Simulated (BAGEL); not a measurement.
# HF/6-31G(d) (density fitting with cc-pvqz-jkfit, spherical functions) run of C5H11Cl (1-chloropentane)

What is the energy change on altering one bond length of C5H11Cl (1-chloropentane) at HF/6-31G* (density fitting with cc-pvqz-jkfit, spherical functions)? 

Program for the calculation: BAGEL 1.2.2.

3 further runs of the same task are left out: 1 that didn't finish, 2 set aside as unsound or not needed. Runs told in other sessions of the task aren't counted.

**1. The system as given**

The species is C5H11Cl (17 atoms), meant as a singlet with charge 0. SMILES: `CCCCCCl`. The shape is that of a PBE0-D4/def2-TZVP optimisation. This is one conformer, not always the lowest.

Bond lengths: C1–C2 1.519 Å, C2–C3 1.520 Å, C3–C4 1.518 Å, C4–C5 1.510 Å, C5–Cl6 1.790 Å, C1–H7 1.093 Å, C1–H8 1.092 Å, C1–H9 1.094 Å, C2–H10 1.096 Å, C2–H11 1.096 Å, C3–H12 1.095 Å, C3–H13 1.098 Å, C4–H14 1.098 Å, C4–H15 1.095 Å, C5–H16 1.089 Å, C5–H17 1.091 Å. Some angles: C1–C2–C3 112.9°, C2–C3–C4 112.9°, C3–C4–C5 114.4°, C4–C5–Cl6 112.3°, C1–C2–H10 109.6°, C1–C2–H11 109.6°, C3–C2–H10 109.4°, C3–C2–H11 109.1°, C2–C1–H7 111.1°, C2–C1–H8 111.6°.

**2. The energy at HF/6-31G(d) (density fitting with cc-pvqz-jkfit, spherical functions)**

input.json

```json
{ "bagel" : [

{
  "title" : "molecule",
  "basis" : "6-31gs.json",
  "df_basis" : "cc-pvqz-jkfit",
  "angstrom" : "true",
  "geometry" : [
    { "atom" : "C", "xyz" : [      -1.556530,      -1.644370,      -1.193570 ] },
    { "atom" : "C", "xyz" : [      -0.881470,      -1.080950,       0.044480 ] },
    { "atom" : "C", "xyz" : [       0.058360,       0.071380,      -0.268460 ] },
    { "atom" : "C", "xyz" : [       0.737120,       0.633540,       0.967650 ] },
    { "atom" : "C", "xyz" : [       1.689260,       1.773120,       0.691710 ] },
    { "atom" : "Cl", "xyz" : [       0.846670,       3.225420,       0.071100 ] },
    { "atom" : "H", "xyz" : [      -2.144740,      -0.876760,      -1.703930 ] },
    { "atom" : "H", "xyz" : [      -2.229080,      -2.468350,      -0.944960 ] },
    { "atom" : "H", "xyz" : [      -0.818740,      -2.021290,      -1.907490 ] },
    { "atom" : "H", "xyz" : [      -0.325310,      -1.876010,       0.555160 ] },
    { "atom" : "H", "xyz" : [      -1.642560,      -0.739840,       0.755760 ] },
    { "atom" : "H", "xyz" : [      -0.496950,       0.870010,      -0.770960 ] },
    { "atom" : "H", "xyz" : [       0.822890,      -0.264600,      -0.980590 ] },
    { "atom" : "H", "xyz" : [       1.318870,      -0.157510,       1.458510 ] },
    { "atom" : "H", "xyz" : [      -0.014320,       0.961710,       1.693300 ] },
    { "atom" : "H", "xyz" : [       2.207630,       2.090060,       1.595690 ] },
    { "atom" : "H", "xyz" : [       2.428940,       1.504460,      -0.063410 ] }
  ]
},

{
  "title" : "hf"
},

{
  "title" : "print",
  "file" : "orbitals.molden",
  "orbitals" : "true"
}

]}
```

The basis set 6-31G* is read from a file made from the Basis Set Exchange's data (not shown).

Launch:

```bash
BAGEL_NUM_THREADS=1 BAGEL input.json > input.out
```

Output:

```text
* using 1 threads per process

  ===============================================================
  ===============================================================

  *** Geometry ***

  { "atom" : "C", "xyz" : [     -2.941415,     -3.107409,     -2.255520 ] },
  { "atom" : "C", "xyz" : [     -1.665737,     -2.042699,      0.084055 ] },
  { "atom" : "C", "xyz" : [      0.110284,      0.134889,     -0.507316 ] },
  { "atom" : "C", "xyz" : [      1.392955,      1.197217,      1.828593 ] },
  { "atom" : "C", "xyz" : [      3.192239,      3.350711,      1.307142 ] },
  { "atom" : "Cl", "xyz" : [      1.599974,      6.095160,      0.134360 ] },
  { "atom" : "H", "xyz" : [     -4.052971,     -1.656836,     -3.219961 ] },
  { "atom" : "H", "xyz" : [     -4.212351,     -4.664505,     -1.785716 ] },
  { "atom" : "H", "xyz" : [     -1.547194,     -3.819685,     -3.604634 ] },
  { "atom" : "H", "xyz" : [     -0.614747,     -3.545145,      1.049100 ] },
  { "atom" : "H", "xyz" : [     -3.103989,     -1.398095,      1.428179 ] },
  { "atom" : "H", "xyz" : [     -0.939099,      1.644081,     -1.456903 ] },
  { "atom" : "H", "xyz" : [      1.555037,     -0.500022,     -1.853047 ] },
  { "atom" : "H", "xyz" : [      2.492303,     -0.297651,      2.756184 ] },
  { "atom" : "H", "xyz" : [     -0.027061,      1.817369,      3.199873 ] },
  { "atom" : "H", "xyz" : [      4.171816,      3.949641,      3.015417 ] },
  { "atom" : "H", "xyz" : [      4.590031,      2.843017,     -0.119828 ] },

  Number of auxiliary basis functions:     1239

  Since a DF basis is specified, we compute 2- and 3-index integrals:
    o Being stored without compression. Storage requirement is 0.120 GB

  Number of basis functions:      110
  Number of electrons      :       58

    * METHOD: MOLECULE                             2.24

  *** RHF ***

  === Nuclear Repulsion ===
   291.7394260618

      * DIIS with orbital gradients will be used.

  === RHF iteration (6-31gs.json) ===
      0       -655.08796237          0.01174307           0.46
      1       -655.21606256          0.00381097           0.50
      2       -655.23003927          0.00136114           0.47
      3       -655.23183230          0.00015323           0.51
      4       -655.23186127          0.00005008           0.50
      5       -655.23186517          0.00001207           0.47
      6       -655.23186548          0.00000392           0.51
      7       -655.23186552          0.00000148           0.47
      8       -655.23186553          0.00000033           0.47
      9       -655.23186553          0.00000010           0.49
     10       -655.23186553          0.00000003           0.47
     11       -655.23186553          0.00000001           0.50
     12       -655.23186553          0.00000000           0.53
    * SCF iteration converged.

    * Permanent dipole moment:
           (   -0.304281,     0.811283,    -0.300057) a.u.

    * METHOD: HF                                   7.21

    * METHOD: PRINT                                0.02

  ===============================================================
```

Wall time 9.6 s (1 thread of Arm Neoverse V2, shared host); peak memory 0.4 GiB.

**3. The distorted shape at the same level**

input.json

```json
{ "bagel": [

{
  "title": "molecule",
  "basis": "6-31gs.json",
  "df_basis": "cc-pvqz-jkfit",
  "angstrom": true,
  "geometry": [
    { "atom": "C", "xyz": [   -1.442343,   -1.695547,   -1.300284 ] },
    { "atom": "C", "xyz": [   -0.767283,   -1.132127,   -0.062234 ] },
    { "atom": "C", "xyz": [    0.172547,    0.020203,   -0.375174 ] },
    { "atom": "C", "xyz": [    0.851307,    0.582363,    0.860936 ] },
    { "atom": "C", "xyz": [    1.803447,    1.721943,    0.584996 ] },
    { "atom": "Cl", "xyz": [    0.960857,    3.174243,   -0.035614 ] },
    { "atom": "H", "xyz": [   -2.030553,   -0.927937,   -1.810644 ] },
    { "atom": "H", "xyz": [   -2.114893,   -2.519527,   -1.051674 ] },
    { "atom": "H", "xyz": [   -0.704553,   -2.072467,   -2.014204 ] },
    { "atom": "H", "xyz": [   -0.211123,   -1.927187,    0.448446 ] },
    { "atom": "H", "xyz": [   -1.642560,   -0.739840,    0.755760 ] },
    { "atom": "H", "xyz": [   -0.382763,    0.818833,   -0.877674 ] },
    { "atom": "H", "xyz": [    0.937077,   -0.315777,   -1.087304 ] },
    { "atom": "H", "xyz": [    1.433057,   -0.208687,    1.351796 ] },
    { "atom": "H", "xyz": [    0.099867,    0.910533,    1.586586 ] },
    { "atom": "H", "xyz": [    2.321817,    2.038883,    1.488976 ] },
    { "atom": "H", "xyz": [    2.543127,    1.453283,   -0.170124 ] }
  ]
},
{
  "title": "hf"
},
{
  "title": "print",
  "file": "orbitals.molden",
  "orbitals": true
}

]}
```

The basis set 6-31G* is read from a file made from the Basis Set Exchange's data (not shown).

Launch:

```bash
BAGEL_NUM_THREADS=1 BAGEL input.json > input.out
```

Output:

```text
* using 1 threads per process

  ===============================================================
  ===============================================================

  *** Geometry ***

  { "atom" : "C", "xyz" : [     -2.725633,     -3.204119,     -2.457181 ] },
  { "atom" : "C", "xyz" : [     -1.449955,     -2.139410,     -0.117605 ] },
  { "atom" : "C", "xyz" : [      0.326067,      0.038178,     -0.708976 ] },
  { "atom" : "C", "xyz" : [      1.608737,      1.100507,      1.626933 ] },
  { "atom" : "C", "xyz" : [      3.408021,      3.254001,      1.105482 ] },
  { "atom" : "Cl", "xyz" : [      1.815757,      5.998450,     -0.067301 ] },
  { "atom" : "H", "xyz" : [     -3.837189,     -1.753547,     -3.421621 ] },
  { "atom" : "H", "xyz" : [     -3.996569,     -4.761216,     -1.987376 ] },
  { "atom" : "H", "xyz" : [     -1.331412,     -3.916395,     -3.806294 ] },
  { "atom" : "H", "xyz" : [     -0.398965,     -3.641856,      0.847440 ] },
  { "atom" : "H", "xyz" : [     -3.103989,     -1.398095,      1.428179 ] },
  { "atom" : "H", "xyz" : [     -0.723317,      1.547370,     -1.658563 ] },
  { "atom" : "H", "xyz" : [      1.770819,     -0.596732,     -2.054707 ] },
  { "atom" : "H", "xyz" : [      2.708085,     -0.394361,      2.554524 ] },
  { "atom" : "H", "xyz" : [      0.188721,      1.720658,      2.998213 ] },
  { "atom" : "H", "xyz" : [      4.387598,      3.852930,      2.813757 ] },
  { "atom" : "H", "xyz" : [      4.805814,      2.746307,     -0.321488 ] },

  Number of auxiliary basis functions:     1239

  Since a DF basis is specified, we compute 2- and 3-index integrals:
    o Being stored without compression. Storage requirement is 0.120 GB

  Number of basis functions:      110
  Number of electrons      :       58

    * METHOD: MOLECULE                             2.28

  *** RHF ***

  === Nuclear Repulsion ===
   291.0785051795

      * DIIS with orbital gradients will be used.

  === RHF iteration (6-31gs.json) ===
      0       -655.07407370          0.01169161           0.49
      1       -655.20176599          0.00382518           0.50
      2       -655.21590808          0.00139275           0.50
      3       -655.21778409          0.00016259           0.51
      4       -655.21781659          0.00005229           0.52
      5       -655.21782093          0.00001238           0.50
      6       -655.21782127          0.00000411           0.45
      7       -655.21782131          0.00000154           0.45
      8       -655.21782132          0.00000034           0.47
      9       -655.21782132          0.00000011           0.48
     10       -655.21782132          0.00000004           0.50
     11       -655.21782132          0.00000001           0.50
     12       -655.21782132          0.00000000           0.48
    * SCF iteration converged.

    * Permanent dipole moment:
           (   -0.357570,     0.829436,    -0.240104) a.u.

    * METHOD: HF                                   7.18

    * METHOD: PRINT                                0.02

  ===============================================================
```

Run time: 9.9 s. Hardware: 1 thread of Arm Neoverse V2, shared host; peak memory 0.4 GiB.

**4. Outcome**

At HF/6-31G* (density fitting with cc-pvqz-jkfit, spherical functions):

```
                                                          quantity          value
                                         first shape: total energy  -655.23187 Eh
                                        first shape: dipole moment         2.33 D
                                          first shape: HOMO energy      -11.54 eV
                                          first shape: LUMO energy        5.52 eV
                                        first shape: HOMO–LUMO gap       17.07 eV
                                     distorted shape: total energy  -655.21782 Eh
                                    distorted shape: dipole moment         2.38 D
                                      distorted shape: HOMO energy      -11.55 eV
                                      distorted shape: LUMO energy        5.52 eV
                                    distorted shape: HOMO–LUMO gap       17.07 eV
energy change with the C2–H11 bond stretched from 1.096 to 1.261 Å       0.382 eV
```

What this shows: With the C2–H11 bond stretched from 1.096 to 1.261 Å the energy rises by 0.38 eV (36.9 kJ/mol). The first shape isn't relaxed at this level, so the change isn't measured from a minimum.
